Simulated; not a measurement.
## Heat of formation of C2HF3 (SMILES FC=C(F)F) from total energies

C2HF3 has 6 atoms, charge 0, and is taken as a singlet. SMILES: `FC=C(F)F`. The shape is that of a PBE0-D4/def2-TZVP optimisation.

Total energies at BLYP/def2-mTZVPP; the atoms run unrestricted:

```
species    state  energy (Eh)
  C2HF3  singlet  -376.401375
      F  doublet   -99.759834
      C  triplet   -37.846320
      H  doublet    -0.493994
```

Harmonic wavenumbers at PBE0-D4/def2-TZVP, in cm⁻¹: 234, 315, 493, 597, 635, 790, 960, 1202, 1295, 1391, 1858, 3264.

Measured heats of formation of the gaseous atoms at 298.15 K, in kJ/mol: F 79.4, C 716.9, H 218.0. Spin-orbit lowering of the atoms at 298 K (mean of the ground term's levels less their thermal mean, from spectra), in kJ/mol: F 1.29, C 0.02. Take 1 Eh = 2625.50 kJ/mol, 1 cm⁻¹ = 0.0119627 kJ/mol, RT = 2.479 kJ/mol.

Work out the heat of formation of the gas at 298 K.


1. Electronic atomisation energy: 3 × (-99.759834) + 2 × (-37.846320) + (-0.493994) − (-376.401375) = 0.935239 Eh = 2455.5 kJ/mol.
2. Zero-point energy: half the sum of the wavenumbers, 6517 cm⁻¹ = 78.0 kJ/mol.
3. Thermal vibrational enthalpy, Σ hcν̃/(exp(hcν̃/kT) − 1): 4.2 kJ/mol. Translation, rotation and pV of a non-linear molecule: 4 RT = 9.9 kJ/mol.
4. The 6 free atoms carry 5/2 RT each: 37.2 kJ/mol.
5. Spin-orbit coupling lowers the free atoms by 3 × 1.29 + 2 × 0.02 = 3.9 kJ/mol.
6. Atomisation enthalpy at 298 K: 2455.5 − 3.9 − 78.0 − 4.2 − 9.9 + 37.2 = 2396.7 kJ/mol.
7. Sum of the atoms' heats of formation: 1890.0 kJ/mol. Heat of formation: 1890.0 − 2396.7 = -506.7 kJ/mol.

No measured value is set beside it here. Anharmonicity and any spin-orbit splitting of the molecule are left out.

Cost: 5 timed runs behind this took 0.08 to 42 s of wall time each (median 0.38 s), on 1 to 2 threads of Arm Neoverse V1 (where recorded). Of these: PBE0-D4/def2-TZVP vibrational analysis, 42 s on 2 threads. Some hosts were shared, and the program was a development build.
